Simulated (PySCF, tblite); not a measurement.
# I₂: fragmentation of the cation, part 2 of 2

tblite 0.8.0 and PySCF 2.14.0. Atoms count from 0. Earlier steps stand in the parts before.

## Step 18: Single point (I₂+ (doublet), I[I+]): HSE06/def2-QZVP

Geometry: PBE0-D3(BJ)/def2-SVP.

Job settings and geometry (Å):

```
{"job": {"kind": "sp", "xc": "HSE06", "basis": "def2-QZVP", "grid": 2}, "charge": 1, "multiplicity": 2}
I      1.293977    -0.087370     0.105174
I     -1.283059     0.092466    -0.161760
```

Output:

```text
final grid: 28088 points
cycle   1  E = -595.1077559169  dE = -1.204e-02  |g| = 1.547e-01  |ddm| = 4.369e-01
cycle   2  E = -595.1045242089  dE =  3.232e-03  |g| = 2.042e-01  |ddm| = 2.560e-01
cycle   3  E = -595.1157846276  dE = -1.126e-02  |g| = 2.871e-02  |ddm| = 1.112e-01
cycle   4  E = -595.1159507319  dE = -1.661e-04  |g| = 3.099e-03  |ddm| = 1.776e-02
cycle   5  E = -595.1159547225  dE = -3.991e-06  |g| = 4.720e-04  |ddm| = 3.336e-03
cycle   6  E = -595.1159548911  dE = -1.686e-07  |g| = 1.331e-04  |ddm| = 6.942e-04
cycle   7  E = -595.1159549203  dE = -2.918e-08  |g| = 1.789e-05  |ddm| = 1.342e-04
cycle   8  E = -595.1159549205  dE = -1.680e-10  |g| = 2.065e-06  |ddm| = 2.078e-05
converged SCF energy = -595.1159549205
```

Run time: 8.2 s. Hardware: 1 thread of Intel Xeon Platinum 8488C, shared host; peak memory 0.48 GiB.

## Step 19: Fragmentation of the cation: HSE06/def2-QZVP

This step combines the energies above: geometries from PBE0-D3(BJ)/def2-SVP, zero-point and thermal terms from PBE0-D3(BJ)/def2-SVP.

Job settings and geometry (Å):

```
{"job": {"kind": "ms", "cap": 8, "geom": {"xc": "PBE0", "basis": "def2-SVP", "d3": "d3bj", "grid": 1}, "hess": 1, "level": {"xc": "HSE06", "basis": "def2-QZVP"}}, "charge": 0, "multiplicity": 1}
I      1.343442    -0.025255     0.018016
I     -1.338043     0.027816    -0.046305
```

Output:

```text
fragmentation thresholds of the radical cation, HSE06/def2-QZVP // PBE0-D3(BJ)/def2-SVP
```

Wall time 40 s (1 thread of Intel Xeon Platinum 8488C, shared host); peak memory 0.48 GiB.

Key values:

```
            quantity    value
 vertical ionisation  9.48 eV
adiabatic ionisation  9.40 eV
```

No fragmentation channel was computed in this job.

## Step 20: Single point (I2): wB97X-D3(BJ)/ma-def2-TZVP

Geometry: PBE0-D3(BJ)/def2-SVP.

Job settings and geometry (Å):

```
{"job": {"kind": "sp", "xc": "wB97X", "basis": "ma-def2-TZVP", "d3": "d3bj", "grid": 2}, "charge": 0, "multiplicity": 1}
I      1.343442    -0.025255     0.018016
I     -1.338043     0.027816    -0.046305
```

Output:

```text
coarse grid: 16056 points
cycle   1  E = -593.4586252707  dE = -8.294e+01  |g| = 3.993e+00  |ddm| = 2.685e+01
cycle   2  E = -594.7289149574  dE = -1.270e+00  |g| = 2.912e+00  |ddm| = 8.977e+00
cycle   3  E = -595.6019031441  dE = -8.730e-01  |g| = 2.788e-01  |ddm| = 2.550e+00
cycle   4  E = -595.6083127943  dE = -6.410e-03  |g| = 1.713e-01  |ddm| = 2.562e-01
cycle   5  E = -595.6114396019  dE = -3.127e-03  |g| = 7.314e-03  |ddm| = 8.393e-02
cycle   6  E = -595.6114608161  dE = -2.121e-05  |g| = 1.860e-03  |ddm| = 1.533e-02
cycle   7  E = -595.6114619955  dE = -1.179e-06  |g| = 1.792e-04  |ddm| = 4.516e-03
final grid: 28088 points
cycle   8  E = -595.6114467623  dE = -8.218e-08  |g| = 9.496e-05  |ddm| = 6.751e-04
cycle   9  E = -595.6114467653  dE = -3.010e-09  |g| = 4.015e-05  |ddm| = 1.591e-04
converged SCF energy = -595.6114467653
```

It took 1.8 s on 1 thread of Intel Xeon Platinum 8488C, shared host; peak memory 0.44 GiB.

## Step 21: Single point (I₂+ (doublet)): wB97X-D3(BJ)/ma-def2-TZVP

Geometry: PBE0-D3(BJ)/def2-SVP, that of another charge or spin state.

Job settings and geometry (Å):

```
{"job": {"kind": "sp", "xc": "wB97X", "basis": "ma-def2-TZVP", "d3": "d3bj", "grid": 2}, "charge": 1, "multiplicity": 2}
I      1.343442    -0.025255     0.018016
I     -1.338043     0.027816    -0.046305
```

Output:

```text
final grid: 28088 points
cycle   1  E = -595.2489606065  dE = -1.779e-02  |g| = 1.045e-01  |ddm| = 4.624e-01
cycle   2  E = -595.2504740920  dE = -1.513e-03  |g| = 8.420e-02  |ddm| = 1.878e-01
cycle   3  E = -595.2519889264  dE = -1.515e-03  |g| = 9.916e-03  |ddm| = 5.723e-02
cycle   4  E = -595.2520217264  dE = -3.280e-05  |g| = 2.772e-03  |ddm| = 9.786e-03
cycle   5  E = -595.2520294618  dE = -7.735e-06  |g| = 5.070e-04  |ddm| = 6.511e-03
cycle   6  E = -595.2520297989  dE = -3.371e-07  |g| = 9.663e-05  |ddm| = 1.151e-03
cycle   7  E = -595.2520298108  dE = -1.183e-08  |g| = 1.895e-05  |ddm| = 2.529e-04
cycle   8  E = -595.2520298112  dE = -4.555e-10  |g| = 2.875e-06  |ddm| = 4.909e-05
converged SCF energy = -595.2520298112
```

It took 2.3 s on 1 thread of Intel Xeon Platinum 8488C, shared host; peak memory 0.44 GiB.

## Step 22: Single point (I₂): wB97X-D3(BJ)/ma-def2-TZVP

Geometry: PBE0-D3(BJ)/def2-SVP, that of another charge or spin state.

Job settings and geometry (Å):

```
{"job": {"kind": "sp", "xc": "wB97X", "basis": "ma-def2-TZVP", "d3": "d3bj", "grid": 2}, "charge": 0, "multiplicity": 1}
I      1.293977    -0.087370     0.105174
I     -1.283059     0.092466    -0.161760
```

Output:

```text
coarse grid: 16056 points
cycle   1  E = -593.4458856779  dE = -8.288e+01  |g| = 4.005e+00  |ddm| = 2.687e+01
cycle   2  E = -594.6955877897  dE = -1.250e+00  |g| = 2.951e+00  |ddm| = 9.030e+00
cycle   3  E = -595.6013597071  dE = -9.058e-01  |g| = 2.976e-01  |ddm| = 2.585e+00
cycle   4  E = -595.6088927238  dE = -7.533e-03  |g| = 1.727e-01  |ddm| = 2.691e-01
cycle   5  E = -595.6120565878  dE = -3.164e-03  |g| = 7.354e-03  |ddm| = 8.690e-02
cycle   6  E = -595.6120789169  dE = -2.233e-05  |g| = 1.979e-03  |ddm| = 1.611e-02
cycle   7  E = -595.6120802115  dE = -1.295e-06  |g| = 1.810e-04  |ddm| = 4.853e-03
final grid: 28088 points
cycle   8  E = -595.6121593525  dE = -1.597e-07  |g| = 1.296e-04  |ddm| = 8.850e-04
cycle   9  E = -595.6121593563  dE = -3.783e-09  |g| = 5.732e-05  |ddm| = 1.820e-04
converged SCF energy = -595.6121593563
```

Wall time 1.9 s (1 thread of Intel Xeon Platinum 8488C, shared host); peak memory 0.44 GiB.

## Step 23: Single point (I₂+ (doublet), I[I+]): wB97X-D3(BJ)/ma-def2-TZVP

Geometry: PBE0-D3(BJ)/def2-SVP.

Job settings and geometry (Å):

```
{"job": {"kind": "sp", "xc": "wB97X", "basis": "ma-def2-TZVP", "d3": "d3bj", "grid": 2}, "charge": 1, "multiplicity": 2}
I      1.293977    -0.087370     0.105174
I     -1.283059     0.092466    -0.161760
```

Output:

```text
final grid: 28088 points
cycle   1  E = -595.2538222574  dE = -1.795e-02  |g| = 1.062e-01  |ddm| = 4.670e-01
cycle   2  E = -595.2553574482  dE = -1.535e-03  |g| = 8.648e-02  |ddm| = 1.911e-01
cycle   3  E = -595.2569562888  dE = -1.599e-03  |g| = 9.923e-03  |ddm| = 5.871e-02
cycle   4  E = -595.2569891781  dE = -3.289e-05  |g| = 2.786e-03  |ddm| = 9.894e-03
cycle   5  E = -595.2569969049  dE = -7.727e-06  |g| = 5.150e-04  |ddm| = 6.541e-03
cycle   6  E = -595.2569972436  dE = -3.386e-07  |g| = 9.590e-05  |ddm| = 1.151e-03
cycle   7  E = -595.2569972553  dE = -1.173e-08  |g| = 1.835e-05  |ddm| = 2.566e-04
cycle   8  E = -595.2569972557  dE = -4.300e-10  |g| = 2.730e-06  |ddm| = 4.860e-05
converged SCF energy = -595.2569972557
```

Run time: 2.4 s. Hardware: 1 thread of Intel Xeon Platinum 8488C, shared host; peak memory 0.44 GiB.

## Step 24: Fragmentation of the cation: wB97X-D3(BJ)/ma-def2-TZVP

This step combines the energies above: geometries from PBE0-D3(BJ)/def2-SVP, zero-point and thermal terms from PBE0-D3(BJ)/def2-SVP.

Job settings and geometry (Å):

```
{"job": {"kind": "ms", "cap": 8, "geom": {"xc": "PBE0", "basis": "def2-SVP", "d3": "d3bj", "grid": 1}, "hess": 1, "level": {"xc": "wB97X", "basis": "ma-def2-TZVP", "d3": "d3bj"}}, "charge": 0, "multiplicity": 1}
I      1.343442    -0.025255     0.018016
I     -1.338043     0.027816    -0.046305
```

Output:

```text
fragmentation thresholds of the radical cation, wB97X-D3(BJ)/ma-def2-TZVP // PBE0-D3(BJ)/def2-SVP
```

Wall time 8.6 s (1 thread of Intel Xeon Platinum 8488C, shared host); peak memory 0.44 GiB.

Key values:

```
            quantity    value
 vertical ionisation  9.78 eV
adiabatic ionisation  9.65 eV
```

No fragmentation channel was computed in this job.

## Step 25: Results

The summary covers parts 1 to 2.

| quantity | value |
| --- | --- |
| highest mode | 253 cm⁻¹, infrared intensity under 0.5 km/mol |
| zero-point energy (GFN2-xTB) | 0.4 kcal/mol |
| point group | Dinfh |
| rotational constants (main isotopes) | 1.11, 1.11 GHz |
| vertical ionisation (step 14, wB97X-D3(BJ)/def2-TZVP) | 9.78 eV |
| adiabatic ionisation (step 14, wB97X-D3(BJ)/def2-TZVP) | 9.64 eV |
| vertical ionisation (step 19, HSE06/def2-QZVP) | 9.48 eV |
| adiabatic ionisation (step 19, HSE06/def2-QZVP) | 9.40 eV |
| vertical ionisation (step 24, wB97X-D3(BJ)/ma-def2-TZVP) | 9.78 eV |
| adiabatic ionisation (step 24, wB97X-D3(BJ)/ma-def2-TZVP) | 9.65 eV |

**Reading.** The one mode is real. GFN2-xTB is a fitted tight-binding method: band positions and strengths are rough. Its intensities can rank the bands wrongly. With PBE0/def2-SVP, its start was all but relaxed already: 2 steps gained 1.6 meV. Steps that list no spin-orbit terms leave them out, which matters at and beside the heavy atoms.
